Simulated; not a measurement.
Mulliken charges of CH6NPS, SMILES `NCSP` from r2SCAN/def2-TZVPP (PBE0-D4/def2-TZVP geometry).

```tsv
atom	x (Å)	y (Å)	z (Å)	charge (e)
N1	-1.166	-0.783	-0.952	-0.342
C2	-0.212	-1.180	0.026	0.078
S3	0.247	0.051	1.337	-0.213
P4	1.111	1.504	0.091	-0.010
H5	-0.799	-0.048	-1.545	0.151
H6	-2.022	-0.450	-0.527	0.141
H7	0.708	-1.496	-0.465	0.072
H8	-0.592	-2.022	0.609	0.074
H9	2.322	1.717	0.800	0.024
H10	0.486	2.657	0.630	0.024
```

Task: By hand: the dipole of these point charges (1 e Å = 4.8032 D).

Result: Σ q r = (-0.013, -0.073, -0.220) e Å, of length 0.232 e Å = 1.11 D.

Task: How does the dipole of the full density compare? (Estimate.)

Result: the program gave: (-0.043, 0.104, -0.084) e Å, 0.67 D; the point charges give 1.66 times that, at 69° from its direction.

Point charges leave out the atoms' own dipoles, such as those of lone pairs, and Mulliken's split depends on the basis, so the two needn't agree.

Wall times of runs on this molecule (10 atoms): PBE0-D4/def2-TZVPP single point, 4.5 s; PBE0-D4/def2-TZVP relaxation, 50 s; PBE0-D4/def2-TZVP vibrational analysis, 3.3 min. They ran on 2 threads of Arm Neoverse V1. The hosts were shared, and the program was a development build.
